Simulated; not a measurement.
Ideal-gas functions of CH5BSi, SMILES `B1C[SiH2]1` at 400 K and 1 bar, from a frequency run at PBE0-D4/def2-TZVP.

Molar mass 55.95 g/mol, point group C1 (symmetry number 1), electronic degeneracy 1, moments of inertia 23.035, 57.124, 72.637 u Å². Harmonic wavenumbers (cm⁻¹, unscaled): 300, 446, 556, 576, 629, 674, 747, 796, 875, 957, 985, 1174, 1425, 2217, 2258, 2700, 3103, 3164.

Use S(trans) = R[1.5 ln M + 2.5 ln T − 1.1517]; rotational temperatures θ = 24.2544 K / I; S(rot) = R[ln(√π/σ · √(T³/θAθBθC)) + 1.5]; for each mode x = 1.438777 ν̃/T, S = R[x/(eˣ − 1) − ln(1 − e⁻ˣ)] and H = RT x/(eˣ − 1); 1 cm⁻¹ = 0.0119627 kJ/mol; R = 8.31446 J/(mol·K).

Q: By hand: the entropy, in J/(mol·K).

A: Translation 165.2. Rotation: θ = 1.0529, 0.4246, 0.3339 K, giving 99.9. Vibration, mode by mode: 8.07, 5.22, 3.81, 3.60, 3.10, 2.73, 2.22, 1.93, 1.54, 1.22, 1.12, 0.65, 0.30, 0.03, 0.02, 0.01, 0.00, 0.00, in all 35.6. Electronic 0.0. Sum 300.7 J/(mol·K).

Q: By hand: H − E and G − E in kJ/mol, counted from the electronic energy.

A: Zero-point energy ½ × 23582 × 0.0119627 = 141.1; thermal vibration 9.6; translation, rotation and pV give 4 RT = 13.3. H − E = 164.0 kJ/mol, and G − E = 164.0 − 400 × 300.7/1000 = 43.7 kJ/mol.

Vibration gives 12 % of the entropy. The sum counts one conformer and one mirror image; others add a mixing term.

Wall times of runs on this molecule (8 atoms): PBE0-D4/def2-TZVP relaxation, 17 s; PBE0-D4/def2-TZVP vibrational analysis, 48 s. They ran on 2 threads of Arm Neoverse V2. The hosts were shared with other jobs. The program was a development build.
